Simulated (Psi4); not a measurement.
# C3H4F2 (SMILES F/C=C\CF): TPSSh/6-31G(d) (spherical functions)

What is the vertical singlet–triplet gap of C3H4F2 at TPSSh/6-31G* (spherical functions)? Input form: a Python script.

The results are computed with Psi4 1.11.

1 further run of the same task is left out (set aside as unsound or not needed).

### 1 Starting point

C3H4F2: 9 atoms, total charge 0, spin state singlet. As SMILES, `F/C=C\CF`. The coordinates come from a PBE0-D4/def2-TZVP relaxation. This is one conformer, not always the lowest.

Bond lengths: F1–C2 1.336 Å, C2–C3 1.320 Å, C3–C4 1.485 Å, C4–F5 1.387 Å, C2–H6 1.084 Å, C3–H7 1.084 Å, C4–H8 1.095 Å, C4–H9 1.091 Å. Some angles: F1–C2–C3 122.6°, C2–C3–C4 124.9°, C3–C4–F5 109.9°, F1–C2–H6 112.2°, C3–C2–H6 125.2°, C2–C3–H7 117.2°, C4–C3–H7 117.9°, C3–C4–H8 111.0°, C3–C4–H9 111.5°, F5–C4–H8 107.0°.

### 2 Energy and forces at TPSSh/6-31G(d) (spherical functions)

Contents of c3h4f2.py:

```python
import psi4

psi4.set_memory('2200 MB')
psi4.set_num_threads(1)
psi4.core.set_output_file('psi4.out', False)

mol = psi4.geometry("""
0 1
F
C 1 1.336236
C 2 1.320348 1 122.6449
C 3 1.484622 2 124.87974 1 -0.08389
F 4 1.387442 3 109.85592 2 -124.72774
H 2 1.083636 3 125.19573 4 -179.58305
H 3 1.083967 2 117.17873 6 0.30447
H 4 1.094892 5 106.9992 3 120.60351
H 4 1.091431 8 109.11501 5 -116.85365
symmetry c1
no_reorient
no_com
""")

psi4.set_options({
    'basis': '6-31G*',
    'puream': True,
    'e_convergence': 1e-09,
    'd_convergence': 1e-08,
    'scf_type': 'pk',
    'dft_radial_points': 99,
    'dft_spherical_points': 590,
})

energy_value, wavefunction = psi4.gradient("tpssh", molecule=mol, return_wfn=True)
print('gradient / Eh bohr^-1')
print(energy_value.np.round(6))
print(f'energy = {wavefunction.energy():.10f} Eh')
```

Launch:

```console
python c3h4f2.py
```

psi4.out:

```text
[...]
  Running in c1 symmetry.
[...]
  Nuclear repulsion =  168.442565641322005
[...]
  Multiplicity = 1
[...]
  Nalpha       = 20
  Nbeta        = 20
[...]
    Number of basis functions: 78
[...]
   @RKS iter   1:  -316.18605425132131   -3.06312e-01   7.44576e-03 DIIS/ADIIS
[...]
   @RKS iter  12:  -316.36067322781906   -2.61480e-12   4.70035e-09 DIIS
[...]
    Orbital Energies [Eh]
    ---------------------
    Doubly Occupied:
       1A    -24.625909     2A    -24.576286     3A    -10.207361
       4A    -10.193469     5A    -10.126230     6A     -1.201546
       7A     -1.146037     8A     -0.779042     9A     -0.672519
      10A     -0.571679    11A     -0.515381    12A     -0.486083
      13A     -0.461304    14A     -0.440000    15A     -0.433319
      16A     -0.401377    17A     -0.358336    18A     -0.310209
      19A     -0.307956    20A     -0.248634
[...]
  @RKS Final Energy:  -316.36067322781906
   => Energetics <=
    Nuclear Repulsion Energy =            168.4425656413220054
    One-Electron Energy =                -769.4850371501909194
    Two-Electron Energy =                 319.7285950356214812
    DFT Exchange-Correlation Energy =     -35.0467967545717016
    Empirical Dispersion Energy =           0.0000000000000000
    VV10 Nonlocal Energy =                  0.0000000000000000
    Total Energy =                       -316.3606732278190634
[...]
 Multipole Moments:
 ------------------------------------------------------------------------------------
     Multipole            Electronic (a.u.)      Nuclear  (a.u.)        Total (a.u.)
 ------------------------------------------------------------------------------------
 L = 1.  Multiply by 2.5417464519 to convert [e a0] to [Debye]
 Dipole X            :         -1.7601922            2.2604607            0.5002686
 Dipole Y            :         -0.0273107            0.4833088            0.4559981
 Dipole Z            :         -2.0240422            2.2445068            0.2204646
 Magnitude           :                                                    0.7119042
[...]
  -Total Gradient:
     Atom            X                  Y                   Z
    ------   -----------------  -----------------  -----------------
       1       -0.000187239210    -0.000496379225     0.012488161887
       2        0.000182108145    -0.010007973553    -0.003539864484
       3       -0.000361498135     0.004448751624    -0.009045117398
       4       -0.004228537762     0.001972657656     0.004006748236
       5        0.007450899711     0.004973310246    -0.003926823006
       6        0.000023441687    -0.001475905006    -0.000254617106
       7        0.000027015709     0.000733388664    -0.001743709755
       8       -0.002024737960     0.000686108453     0.000216039882
       9       -0.000861335631    -0.000849195871     0.001780933043
[...]
```

On the terminal:

```text
gradient / Eh bohr^-1
[[-1.8700e-04 -4.9600e-04  1.2488e-02]
 [ 1.8200e-04 -1.0008e-02 -3.5400e-03]
 [-3.6100e-04  4.4490e-03 -9.0450e-03]
 [-4.2290e-03  1.9730e-03  4.0070e-03]
 [ 7.4510e-03  4.9730e-03 -3.9270e-03]
 [ 2.3000e-05 -1.4760e-03 -2.5500e-04]
 [ 2.7000e-05  7.3300e-04 -1.7440e-03]
 [-2.0250e-03  6.8600e-04  2.1600e-04]
 [-8.6100e-04 -8.4900e-04  1.7810e-03]]
energy = -316.3606732278 Eh
```

It took 63 s on 1 thread of AMD EPYC 7R43 (Zen 3), shared host; peak memory 1.5 GiB.

### 3 The triplet

Contents of c3h4f2.py:

```python
import psi4

psi4.set_memory('2200 MB')
psi4.set_num_threads(1)
psi4.set_output_file('run.log', False)

m = psi4.geometry("""
0 3
F     -1.771300     0.696200    -0.764200
C     -0.756800    -0.083800    -1.148800
C      0.269900    -0.355400    -0.364300
C      0.439500     0.155200     1.019400
F      1.656600     0.811400     1.133700
H     -0.888900    -0.458700    -2.156900
H      1.042400    -1.001300    -0.765600
H      0.449800    -0.666700     1.742700
H     -0.352600     0.856800     1.286900
units angstrom
symmetry c1
""")

psi4.set_options({
    'reference': 'uks',
    'puream': True,
    'e_convergence': 1e-09,
    'd_convergence': 1e-08,
    'scf_type': 'pk',
    'dft_radial_points': 99,
    'dft_spherical_points': 590,
    'maxiter': 100,
})

e_tot, wfn = psi4.gradient("tpssh/6-31G*", return_wfn=True)
psi4.oeprop(wfn, "MULLIKEN_CHARGES", "QUADRUPOLE", "LOWDIN_CHARGES")
print('gradient / Eh bohr^-1')
print(e_tot.np.round(6))
print(f'energy = {wfn.energy():.10f} Eh')
```

Launch:

```console
python c3h4f2.py
```

run.log, cut to the lines that bear on the results:

```text
[...]
  Running in c1 symmetry.
[...]
  Nuclear repulsion =  168.442552110584870
[...]
  Multiplicity = 3
[...]
  Nalpha       = 21
  Nbeta        = 19
[...]
    Number of basis functions: 78
[...]
   @UKS iter   1:  -316.00097744878553   -1.21235e-01   7.49923e-03 DIIS/ADIIS
[...]
   @UKS iter  16:  -316.19796957556753   -9.09495e-13   1.36013e-09 DIIS
[...]
   @S^2 Observed:                2.008482135E+00
[...]
  @UKS Final Energy:  -316.19796957556753
   => Energetics <=
    Nuclear Repulsion Energy =            168.4425521105848702
    One-Electron Energy =                -769.2656284111740206
    Two-Electron Energy =                 319.7267025187346690
    DFT Exchange-Correlation Energy =     -35.1015957937130594
    Empirical Dispersion Energy =           0.0000000000000000
    VV10 Nonlocal Energy =                  0.0000000000000000
    Total Energy =                       -316.1979695755675266
[...]
  -Total Gradient:
     Atom            X                  Y                   Z
    ------   -----------------  -----------------  -----------------
       1        0.008121812903    -0.011696977893    -0.014655538937
       2        0.148461090356    -0.023396194664     0.148443970872
       3       -0.150015100352     0.033934639785    -0.130645435643
       4        0.009174791952     0.008548976364     0.009840878509
       5       -0.016423850297    -0.008489160348    -0.004532720733
       6        0.000800517886    -0.000964184507    -0.000412163780
       7       -0.002307642903     0.000500318124    -0.002130459678
       8       -0.000682863725     0.001656252601    -0.005328861605
       9        0.002853403638    -0.000098665246    -0.000553481909
[...]
 Multipole Moments:
 ------------------------------------------------------------------------------------
[...]
```

Standard output:

```text
gradient / Eh bohr^-1
[[ 8.12200e-03 -1.16970e-02 -1.46560e-02]
 [ 1.48461e-01 -2.33960e-02  1.48444e-01]
 [-1.50015e-01  3.39350e-02 -1.30645e-01]
 [ 9.17500e-03  8.54900e-03  9.84100e-03]
 [-1.64240e-02 -8.48900e-03 -4.53300e-03]
 [ 8.01000e-04 -9.64000e-04 -4.12000e-04]
 [-2.30800e-03  5.00000e-04 -2.13000e-03]
 [-6.83000e-04  1.65600e-03 -5.32900e-03]
 [ 2.85300e-03 -9.90000e-05 -5.53000e-04]]
energy = -316.1979695756 Eh
```

Wall time 3 min (1 thread of AMD EPYC 7R43 (Zen 3), shared host); peak memory 1.5 GiB.

### 4 What came out

Level: TPSSh/6-31G* (spherical functions).

```
                                        quantity          value
                           singlet: total energy  -316.36067 Eh
                          singlet: dipole moment         1.81 D
                            singlet: HOMO energy       -6.77 eV
                            singlet: LUMO energy       -0.05 eV
                          singlet: HOMO–LUMO gap        6.71 eV
               singlet: largest force on an atom     0.643 eV/Å
                           triplet: total energy  -316.19797 Eh
                          triplet: dipole moment         1.73 D
     triplet: HOMO energy (highest over α and β)       -2.38 eV
                                   triplet: ⟨S²⟩          2.008
               triplet: largest force on an atom    10.863 eV/Å
vertical energy of the triplet above the singlet       4.427 eV
```

**Reading.** At this shape the triplet lies 4.43 eV (427 kJ/mol) above the singlet. The largest force (singlet) is 0.64 eV/Å: the shape isn't a stationary point for this species at this level.
